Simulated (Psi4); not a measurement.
# SiCl2 (SMILES Cl[Si]Cl): a chain of runs

Aim: a geometry optimisation (wB97X-D/6-31+G*), then vibrational wavenumbers of SiCl2. 

Program for the calculation: Psi4 1.11.

## (1) The system as given

The species is SiCl2 (3 atoms), meant as a singlet with charge 0. SMILES: `Cl[Si]Cl`. All atoms were displaced at random from a relaxed shape. The run starts from this shape.

Bond lengths: Cl1–Si2 2.130 Å, Si2–Cl3 2.073 Å. Angles: Cl1–Si2–Cl3 100.3°.

## (2) A structure relaxation at wB97X-D/6-31+G(d) (density fitting, Cartesian functions) (run 1)

File cl2si.xyz:

```xyz
3
Cl2Si
Cl     0.367093     1.651008     0.398854
Si    -0.750652     0.033740    -0.420511
Cl     0.457389    -1.561670     0.120458
```

File run_ase.py:

```python
import numpy as np
from ase.calculators.psi4 import Psi4
from ase.io import read
from ase.optimize import LBFGS

a = read('cl2si.xyz')
calc = Psi4(atoms=a, method='wb97x-d', basis='6-31+G*', memory='1600MB', num_threads=1, charge=0, multiplicity=1, label='calc', reference='rks')
a.calc = calc

opt = LBFGS(a)
done = opt.run(fmax=0.05, steps=40)
print('converged:', done)
for s, p in zip(a.symbols, a.positions):
    print(f'{s:2s} {p[0]:12.6f} {p[1]:12.6f} {p[2]:12.6f}')
```

Run with:

```bash
$ python run_ase.py
```

calc.dat:

```text
[...]
  Running in c1 symmetry.
[...]
  Nuclear repulsion =  168.315951994904935
[...]
  Multiplicity = 1
[...]
  Nalpha       = 24
  Nbeta        = 24
[...]
    Number of basis functions: 69
[...]
   @DF-RKS iter   1: -1209.86287315568893   -3.29400e-01   3.21360e-03 DIIS/ADIIS
[...]
   @DF-RKS iter  10: -1209.89040711653774   -3.22871e-11   7.82173e-09 DIIS
[...]
    Orbital Energies [Eh]
    ---------------------
    Doubly Occupied:
       1A   -101.729096     2A   -101.729045     3A    -66.385315
       4A     -9.602092     5A     -9.602036     6A     -7.347337
       7A     -7.347281     8A     -7.343408     9A     -7.343352
      10A     -7.341664    11A     -7.341606    12A     -5.489253
      13A     -3.835762    14A     -3.833176    15A     -3.829614
      16A     -0.959373    17A     -0.930724    18A     -0.612463
      19A     -0.501669    20A     -0.465443    21A     -0.460376
      22A     -0.427425    23A     -0.411386    24A     -0.359226
[...]
  @DF-RKS Final Energy: -1209.89040711653774
   => Energetics <=
    Nuclear Repulsion Energy =            168.3159519949049354
    One-Electron Energy =               -2007.0422982337088342
    Two-Electron Energy =                 685.3706818341294138
    DFT Exchange-Correlation Energy =     -56.5345023881819913
    Empirical Dispersion Energy =          -0.0002403236813953
    VV10 Nonlocal Energy =                  0.0000000000000000
    Total Energy =                      -1209.8904071165377445
[...]
 Multipole Moments:
 ------------------------------------------------------------------------------------
     Multipole            Electronic (a.u.)      Nuclear  (a.u.)        Total (a.u.)
 ------------------------------------------------------------------------------------
 L = 1.  Multiply by 2.5417464519 to convert [e a0] to [Debye]
 Dipole X            :          0.1499273           -0.6168003           -0.4668730
 Dipole Y            :         -0.0017146            0.0100404            0.0083258
 Dipole Z            :          0.0873694           -0.3591294           -0.2717600
 Magnitude           :                                                    0.5402715
[...]
  -Total Gradient:
     Atom            X                  Y                   Z
    ------   -----------------  -----------------  -----------------
       1        0.000279609962    -0.000857428436     0.000074889588
       2       -0.000356309478     0.000071543865    -0.000200664224
       3        0.000276536385     0.000777946257     0.000241645903
[...]
```

The script printed:

```text
Step     Time          Energy          fmax
LBFGS:    0 hh:mm:ss   -32922.779856        0.653990
LBFGS:    1 hh:mm:ss   -32922.789287        0.414308
LBFGS:    2 hh:mm:ss   -32922.794761        0.080285
LBFGS:    3 hh:mm:ss   -32922.794915        0.046536
converged: True
Cl     0.353359     1.637577     0.389450
Si    -0.739070     0.052985    -0.411765
Cl     0.458454    -1.568884     0.120336
```

Wall time 11 s (1 thread of Intel Xeon 6975P-C (Granite Rapids), shared host); peak memory 0.41 GiB.

The path in brief:

| step | energy from the first frame kept (eV) | largest force (eV/Å) |
| --- | --- | --- |
| 0 | 0.0000 | 0.6540 |
| 1 | -0.0094 | 0.4143 |
| 2 | -0.0149 | 0.0803 |
| 3 | -0.0151 | 0.0465 |

After the run. Bond lengths: Cl1–Si2 2.085 Å, Si2–Cl3 2.085 Å. Angles: Cl1–Si2–Cl3 101.1°.

## (3) The harmonic vibrations at wB97X-D/6-31+G(d) (density fitting, Cartesian functions) (run 2)

File run_ase.py:

```python
import numpy as np
from ase.calculators.psi4 import Psi4
from ase import Atoms
from ase.vibrations import Vibrations

a = Atoms(['Cl', 'Si', 'Cl'], positions=[
    [0.354574, 1.639451, 0.390353],
    [-0.737855, 0.054859, -0.410862],
    [0.459669, -1.567010, 0.121239],
])
calc = Psi4(atoms=a, method='wb97x-d', basis='6-31+G*', memory='1600MB', num_threads=1, charge=0, multiplicity=1, label='psi4-calc')
a.calc = calc

vib = Vibrations(a, delta=0.02)
vib.run()
vib.summary()
```

Run with:

```bash
$ python run_ase.py
```

psi4-calc.dat:

```text
[...]
  Running in c1 symmetry.
[...]
  Nuclear repulsion =  168.189645857785735
[...]
  Multiplicity = 1
[...]
  Nalpha       = 24
  Nbeta        = 24
[...]
    Number of basis functions: 69
[...]
   @DF-RKS iter   1: -1209.86263531251552   -3.33432e-01   3.22438e-03 ADIIS/DIIS
[...]
   @DF-RKS iter  11: -1209.89039408896201   -2.50111e-12   4.74690e-09 DIIS
[...]
    Orbital Energies [Eh]
    ---------------------
    Doubly Occupied:
       1A   -101.729309     2A   -101.728459     3A    -66.385875
       4A     -9.602300     5A     -9.601360     6A     -7.347547
       7A     -7.346618     8A     -7.343617     9A     -7.342679
      10A     -7.341867    11A     -7.340938    12A     -5.489729
      13A     -3.836250    14A     -3.833646    15A     -3.830097
      16A     -0.958902    17A     -0.930220    18A     -0.612344
      19A     -0.501181    20A     -0.465161    21A     -0.460004
      22A     -0.427054    23A     -0.410936    24A     -0.359795
[...]
  @DF-RKS Final Energy: -1209.89039408896201
   => Energetics <=
    Nuclear Repulsion Energy =            168.1896458577857345
    One-Electron Energy =               -2006.7948049858082413
    Two-Electron Energy =                 685.2484813957482856
    DFT Exchange-Correlation Energy =     -56.5334762396574320
    Empirical Dispersion Energy =          -0.0002401170303098
    VV10 Nonlocal Energy =                  0.0000000000000000
    Total Energy =                      -1209.8903940889617843
[...]
 Multipole Moments:
 ------------------------------------------------------------------------------------
     Multipole            Electronic (a.u.)      Nuclear  (a.u.)        Total (a.u.)
 ------------------------------------------------------------------------------------
 L = 1.  Multiply by 2.5417464519 to convert [e a0] to [Debye]
 Dipole X            :          0.1407803           -0.6168003           -0.4760200
 Dipole Y            :          0.0098359            0.0100406            0.0198765
 Dipole Z            :          0.0843761           -0.3645166           -0.2801405
 Magnitude           :                                                    0.5526923
[...]
  -Total Gradient:
     Atom            X                  Y                   Z
    ------   -----------------  -----------------  -----------------
       1        0.000491246548    -0.000935918675     0.000200220427
       2       -0.001549875120     0.001108319083    -0.000810795877
       3        0.001302667926    -0.000256468762     0.000747019442
[...]
```

On the terminal:

```text
---------------------
  #    meV     cm^-1
---------------------
  0    1.8i     14.5i
  1    1.5i     12.4i
  2    0.9i      7.0i
  3    0.7i      5.3i
  4    0.3i      2.1i
  5    1.9      15.1
  6   25.5     205.4
  7   63.8     514.6
  8   64.7     522.2
---------------------
Zero-point energy: 0.078 eV
```

Wall time 45 s (1 thread of Intel Xeon 6975P-C (Granite Rapids), shared host); peak memory 0.58 GiB.

## (4) Outcome

| quantity | value |
| --- | --- |
| run 1, wB97X-D/6-31+G*: total energy at the end | -1209.89041 Eh |
| run 1, wB97X-D/6-31+G*: dipole moment | 1.37 D |
| run 1, wB97X-D/6-31+G*: HOMO energy | -9.78 eV |
| run 1, wB97X-D/6-31+G*: LUMO energy | -1.42 eV |
| run 1, wB97X-D/6-31+G*: HOMO–LUMO gap | 8.36 eV |
| run 1, wB97X-D/6-31+G*: dispersion energy | -0.63 kJ/mol |

The optimisation (run 1, wB97X-D/6-31+G*) took 3 steps and changed the energy by -0.015 eV.
